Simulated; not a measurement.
# Anti-La2O3-type Mg₃Sb₂

These are G0W0@PBEsol (plane waves, hard PAW, contour deformation, complete-basis limit) values and carry that method's errors.

Settings: largest k mesh 6×6×4 (not extrapolated in the mesh).

Cell: measured lattice: a = b = 4.5619 Å, c = 7.2294 Å, α = β = 90.00°, γ = 120.00°.

For anti-La2O3-type Mg₃Sb₂, the band gap is 0.68 eV.

Note: cell and atoms aren't relaxed at this level; the gap holds a correction of +0.18 eV to the complete basis; the gap is lowered by 0.04 eV for band edges off the mesh, as the parent functional finds them.

Spin–orbit coupling is not included; with these elements it can move the gap by several tenths of an eV or more.
